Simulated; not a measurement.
Spinel ZnGa₂O₄, relaxed (plane waves) with several semilocal functionals. Each gives its own volume and its own bulk modulus:

```csv
level,V0 (Å³/atom),bulk modulus B0 (GPa),ln V0,ln B0
LDA,10.015,204.9,2.3041,5.3225
PBEsol,10.357,187.2,2.3377,5.2322
PBE,10.766,169.0,2.3764,5.1299
```

Task: Fit a straight line to ln B0 against ln V0. What does it predict for r²SCAN, whose volume is 10.314 Å³/atom?

Result: With x = ln V0 and y = ln B0: means 2.33940 and 5.22820; Σ(Δx Δy) = -0.006973, Σ(Δx²) = 0.002618, so the slope is -2.66. At x = 2.3335 the line gives y = 5.22820 + (-2.66) × (2.3335 − 2.33940) = 5.2439, or 189.4 GPa. The run with r²SCAN gives 197.7 GPa, +4.4 % from the line. The rows used scatter about it by up to 0.1 %, while the largest value lies 21 % above the smallest. For comparison, PBE's own equation of state has B′ = 4.5, the slope −d ln B/d ln V at a fixed functional; the two needn't agree, since functionals also differ at one volume.

The program's density-functional and Hartree–Fock values are scalar-relativistic unless marked +SOC, with PAW data made under PBE.

The program is an electronic-structure code.
